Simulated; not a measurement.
`CN(C)C#CO`, relaxed with RKS PBE-D4/def2-SVP from a rough embedded geometry. The force threshold is 0.03 eV/Å; the program also tests the step.

Charge 0, multiplicity 1.

Start:

```xyz
13

C    -1.264    0.924    0.653
N    -0.238    0.474   -0.278
C     0.922    1.326   -0.275
C     0.146   -0.933   -0.296
C     0.378   -2.129   -0.214
O     0.661   -3.440   -0.220
H    -1.565    1.912    0.478
H    -0.895    0.764    1.669
H    -2.194    0.232    0.497
H     1.591    1.075   -1.133
H     1.459    1.292    0.638
H     0.628    2.394   -0.493
H     0.370   -3.890   -1.025
```

Problem. By how much does the energy fall, and how many steps does the optimiser take? (Estimate.)

Solution. The program gave: 53.58 kJ/mol, in 7 steps, 1 of them rejected.

Problem. Which bonds change most? (Estimate.)

Solution. Computed: N2–C4 from 1.459 to 1.350 Å; C1–H9 from 1.170 to 1.106 Å; C1–H7 from 1.047 to 1.110 Å; C3–H11 from 1.059 to 1.118 Å.

Problem. Give the relaxed structure. (An estimate is asked.)

Solution. The program gave:
```xyz
13

C    -1.262    0.843    0.670
N    -0.161    0.401   -0.176
C     0.953    1.333   -0.297
C     0.115   -0.921   -0.209
C     0.367   -2.124   -0.219
O     0.618   -3.418   -0.279
H    -1.605    1.848    0.343
H    -0.981    0.907    1.750
H    -2.108    0.137    0.575
H     1.658    0.970   -1.068
H     1.519    1.460    0.659
H     0.575    2.329   -0.608
H     0.312   -3.763   -1.143
```
